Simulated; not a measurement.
Basis-set extrapolation for C5H8, SMILES `CC#CCC` (PBE0-D4/def2-TZVP geometry, frozen core, the Gaussian-basis code of the program). Multiplicity 1, RHF reference.

|  | def2-TZVPP | def2-QZVPP |
| --- | --- | --- |
| HF | -194.018262 | -194.026935 |
| MP2 correlation | -0.825760 | -0.877759 |
| CCSD(T) correlation | -0.905694 | not run |

Energies in hartree. Use E(X) = E(∞) + A·exp(−7.88·√X) for Hartree–Fock and E(X) = E(∞) + B·X^(−2.97) for correlation, with X = 3 and 4, and add CCSD(T) minus MP2 of the smaller set to the MP2 limit.

Task: What is the CCSD(T) energy at the basis-set limit?

Result: HF limit: -194.026935 + (-0.008673) × 0.13774 = -194.02813. MP2 limit: -0.877759 + (-0.051999) × 0.74074 = -0.91628. Higher-order term: -0.905694 − (-0.825760) = -0.07993. Total: -195.02434 hartree, 63.0 kcal/mol below CCSD(T)/def2-TZVPP.

Wall-clock times of runs on this molecule (13 atoms): PBE0-D4/def2-TZVPP single point, 2.1 s; PBE0-D4/def2-TZVP vibrational analysis, 2.7 min. They ran on 4 threads of Intel Xeon Platinum 8488C. The hosts were shared, and the program was a development build.
